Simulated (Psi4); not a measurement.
# U-wB97M-V/cc-pCVDZ (sweep point 2) run of [C2H2F2]+ (SMILES [CH2+][C](F)F)

What is the vertical ionisation energy of [C2H2F2]+ at U-wB97M-V/cc-pCVDZ (sweep point 2)? The job is set up through a Python script.

The results are computed with Psi4 1.11.

### 1 Starting point

The species is [C2H2F2]+ (6 atoms), meant as a doublet with charge +1. SMILES: `[CH2+][C](F)F`. The coordinates come from a GFN2-xTB relaxation. This is one conformer, not always the lowest.

Bond lengths: C1–C2 1.388 Å, C2–F3 1.276 Å, C2–F4 1.276 Å, C1–H5 1.090 Å, C1–H6 1.090 Å. Angles: C1–C2–F3 123.4°, C1–C2–F4 123.5°, F3–C2–F4 113.1°, C2–C1–H5 120.5°, C2–C1–H6 120.4°, H5–C1–H6 119.1°.

### 2 A single-point energy at U-wB97M-V/cc-pCVDZ (sweep point 2)

c2h2f2.py reads:

```python
import psi4

psi4.set_memory('1600 MB')
psi4.set_num_threads(1)
psi4.core.set_output_file('output.dat', False)

m = psi4.geometry("""
1 2
C     -0.311240     0.627880    -0.251470
C      0.269710    -0.543000     0.216990
F     -0.401710    -1.524620     0.680470
F      1.529160    -0.747770     0.228470
H      0.308060     1.437100    -0.637380
H     -1.393960     0.750410    -0.237080
units angstrom
symmetry c1
""")

psi4.set_options({
    'reference': 'uks',
    'puream': True,
    'scf_type': 'pk',
    'dft_radial_points': 99,
    'dft_spherical_points': 590,
    'maxiter': 150,
})

result = psi4.energy('wb97m-v/cc-pCVDZ', molecule=m)
print(f'total energy {result:.8f} hartree = {result * 27.211386:.5f} eV')
```

Run with:

```sh
python c2h2f2.py
```

output.dat:

```text
[...]
  Running in c1 symmetry.
[...]
  Nuclear repulsion =  118.497686943311933
[...]
  Multiplicity = 2
[...]
  Nalpha       = 16
  Nbeta        = 15
[...]
    Number of basis functions: 82
[...]
   @UKS iter   1:  -276.56837014309070   -3.70111e-02   4.86399e-03 ADIIS/DIIS
[...]
   @UKS iter   9:  -276.63800592411650   -1.77618e-08   6.17674e-07 DIIS
[...]
   @S^2 Observed:                7.521503306E-01
[...]
    Orbital Energies [Eh]
    ---------------------
    Alpha Occupied:
       1A    -25.260945     2A    -25.260801     3A    -10.873722
       4A    -10.708014     5A     -1.752366     6A     -1.685610
       7A     -1.226618     8A     -1.063930     9A     -1.000739
      10A     -0.957641    11A     -0.944113    12A     -0.858117
      13A     -0.848211    14A     -0.834339    15A     -0.810158
      16A     -0.682809
    Alpha Virtual:
      17A     -0.213966    18A     -0.073220    19A     -0.063299
      20A     -0.011631    21A      0.052744    22A      0.088269
      23A      0.262988    24A      0.276892    25A      0.284089
[...]
  @UKS Final Energy:  -276.63800592411650
   => Energetics <=
    Nuclear Repulsion Energy =            118.4976869433119333
    One-Electron Energy =                -606.9333552044533917
    Two-Electron Energy =                 235.0354630675280134
    DFT Exchange-Correlation Energy =     -23.3661122869161346
    Empirical Dispersion Energy =           0.0000000000000000
    VV10 Nonlocal Energy =                  0.1283115564131165
    Total Energy =                       -276.6380059241164986
[...]
 Multipole Moments:
 ------------------------------------------------------------------------------------
     Multipole            Electronic (a.u.)      Nuclear  (a.u.)        Total (a.u.)
 ------------------------------------------------------------------------------------
 L = 1.  Multiply by 2.5417464519 to convert [e a0] to [Debye]
 Dipole X            :          1.3946673           -2.0779374           -0.6832702
 Dipole Y            :         -2.8084429            4.1870476            1.3786046
 Dipole Z            :          1.1228307           -1.6742951           -0.5514643
 Magnitude           :                                                    1.6344791
[...]
```

Standard output:

```text
total energy -276.63800592 hartree = -7527.70356 eV
```

Wall time 61 s (1 thread of Intel Xeon Platinum 8488C (Sapphire Rapids), shared host); peak memory 1.1 GiB.

### 3 Singlet [C2H2F2]2+

job.py reads:

```python
import psi4

psi4.set_memory('1600 MB')
psi4.set_num_threads(1)
psi4.core.set_output_file('c2h2f2.out', False)

mol = psi4.geometry("""
2 1
C     -0.311240     0.627880    -0.251470
C      0.269710    -0.543000     0.216990
F     -0.401710    -1.524620     0.680470
F      1.529160    -0.747770     0.228470
H      0.308060     1.437100    -0.637380
H     -1.393960     0.750410    -0.237080
units angstrom
symmetry c1
""")

options = {'basis': 'cc-pCVDZ', 'puream': True, 'scf_type': 'pk', 'dft_radial_points': 99, 'dft_spherical_points': 590}
psi4.set_options(options)

energy_value = psi4.energy("wb97m-v", molecule=mol)
print(f'total energy {energy_value:.8f} hartree = {energy_value * 27.211386:.5f} eV')
for k, v in sorted(psi4.core.scalar_variables().items()):
    print(f'{k:45s} {v:18.10f}')
```

Run with:

```sh
python job.py
```

c2h2f2.out:

```text
[...]
  Running in c1 symmetry.
[...]
  Nuclear repulsion =  118.497686943311933
[...]
  Multiplicity = 1
[...]
  Nalpha       = 15
  Nbeta        = 15
[...]
    Number of basis functions: 82
[...]
   @RKS iter   1:  -275.83070655858756    7.00652e-01   5.60544e-03 DIIS/ADIIS
[...]
   @RKS iter   9:  -275.93325236547139   -2.19183e-08   4.15756e-07 DIIS
[...]
    Orbital Energies [Eh]
    ---------------------
    Doubly Occupied:
       1A    -25.566111     2A    -25.566000     3A    -11.200800
       4A    -11.105531     5A     -2.042945     6A     -1.975086
       7A     -1.559362     8A     -1.351840     9A     -1.289906
      10A     -1.257257    11A     -1.233938    12A     -1.158893
      13A     -1.133523    14A     -1.124740    15A     -1.106426
[...]
  @RKS Final Energy:  -275.93325236547139
   => Energetics <=
    Nuclear Repulsion Energy =            118.4976869433119333
    One-Electron Energy =                -597.0105063272446841
    Two-Electron Energy =                 225.5937476411047271
    DFT Exchange-Correlation Energy =     -23.1396639520735512
    Empirical Dispersion Energy =           0.0000000000000000
    VV10 Nonlocal Energy =                  0.1254833294301957
    Total Energy =                       -275.9332523654713896
[...]
 Multipole Moments:
 ------------------------------------------------------------------------------------
     Multipole            Electronic (a.u.)      Nuclear  (a.u.)        Total (a.u.)
 ------------------------------------------------------------------------------------
 L = 1.  Multiply by 2.5417464519 to convert [e a0] to [Debye]
 Dipole X            :          0.7536647           -2.0779374           -1.3242727
 Dipole Y            :         -1.5166803            4.1870476            2.6703672
 Dipole Z            :          0.6058460           -1.6742951           -1.0684490
 Magnitude           :                                                    3.1664085
[...]
```

On the terminal:

```text
total energy -275.93325237 hartree = -7508.52624 eV
CURRENT ENERGY                                   -275.9332523655
CURRENT REFERENCE ENERGY                         -275.9332523655
DD SOLVATION ENERGY                                 0.0000000000
DFT FUNCTIONAL TOTAL ENERGY                      -275.9332523655
DFT TOTAL ENERGY                                 -275.9332523655
DFT VV10 ENERGY                                     0.1254833294
DFT XC ENERGY                                     -23.1396639521
GRID ELECTRONS ALPHA                               15.0000000139
GRID ELECTRONS BETA                                15.0000000139
GRID ELECTRONS TOTAL                               30.0000000278
NUCLEAR REPULSION ENERGY                          118.4976869433
ONE-ELECTRON ENERGY                              -597.0105063272
PCM POLARIZATION ENERGY                             0.0000000000
PE ENERGY                                           0.0000000000
SCF ITERATION ENERGY                             -275.9332523655
SCF ITERATIONS                                      9.0000000000
SCF TOTAL ENERGY                                 -275.9332523655
TWO-ELECTRON ENERGY                               225.5937476411
XC GRID RADIAL POINTS                              99.0000000000
XC GRID SPHERICAL POINTS                          590.0000000000
XC GRID TOTAL POINTS                           334361.0000000000
```

It took 56 s on 1 thread of Intel Xeon Platinum 8488C (Sapphire Rapids), shared host; peak memory 1.1 GiB.

### 4 Summary of results

Level: U-wB97M-V/cc-pCVDZ (sweep point 2).

| quantity | value |
| --- | --- |
| doublet [C2H2F2]+: total energy | -276.63801 Eh |
| doublet [C2H2F2]+: HOMO energy (highest over α and β) | -18.58 eV |
| doublet [C2H2F2]+: LUMO energy (lowest over α and β) | -10.08 eV |
| doublet [C2H2F2]+: ⟨S²⟩ | 0.752 |
| singlet [C2H2F2]2+: total energy | -275.93325 Eh |
| singlet [C2H2F2]2+: HOMO energy | -30.11 eV |
| singlet [C2H2F2]2+: LUMO energy | -19.72 eV |
| singlet [C2H2F2]2+: HOMO–LUMO gap | 10.39 eV |
| vertical ionisation energy (to the singlet dication) | 19.177 eV |

What this shows: Removing an electron at fixed nuclei costs 19.18 eV (442 kcal/mol). Only the singlet of the ionised species was computed; a triplet could lie lower.
